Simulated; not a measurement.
in.yaml

```yaml
crystal:
  periodic: [false, false, false]
  atoms:
    - {symbol: Al, position_ang: [0.000000, 0.000000, 0.000000]}
    - {symbol: P, position_ang: [0.000000, 0.000000, 2.106000]}
basis:
  gaussian: {orbitals: 6-31G}
total_charge: 1
magnetization: {spin_polarized: false, initial_magnetization: 1}
correlation: {method: fic_mrcisd_q_relaxed, electrons: outside_noble_gas, active_space: {window: {electrons: 5, orbitals: 3}, states: [{multiplicity: 2, weights: [1, 1, 1, 0.5]}]}}
```

```sh
$ dft run in.yaml --threads 1 --pin off --events-out ev --progress --plain --max-ram 2393MiB
```

Log:

```
494 factors; integrals over basis functions are off by at most 9.2e-8 eV
mean field evaluation 1: about -15840.1843 eV, gradient 2.0e1 eV
mean field evaluation 2: about -15840.1887 eV, gradient 2.0e1 eV
mean field evaluation 4: about -15842.7049 eV, gradient 1.6e0 eV
mean field evaluation 8: about -15842.8145 eV, gradient 2.3e-3 eV
mean field evaluation 16: about -15842.7006 eV, gradient 1.7e-1 eV
mean field evaluation 32: about -15841.4350 eV, gradient 7.8e-2 eV
mean field evaluation 64: about -15842.6776 eV, gradient 2.1e0 eV
mean field evaluation 96: about -15841.4341 eV, gradient 1.3e-1 eV
mean field -15842.81447923 eV, -582.2126934662 hartree, gradient 5.2e-6 eV, S^2 0.750000; 12 other end points of the search recorded, 0 dependent functions left out
reference -15842.81447923 eV, -582.2126934662 hartree; 14, 13 occupied and 12, 13 virtual orbitals, 494 factors
Error: 4 states are sought, and the space of determinants holds 3 states of this symmetry and spin
```

The run gave no result to rely on (stopped by an error).

Ran on 1 thread of Arm Neoverse V1, shared host: 0.69 s wall, 0.07 GiB peak host memory.
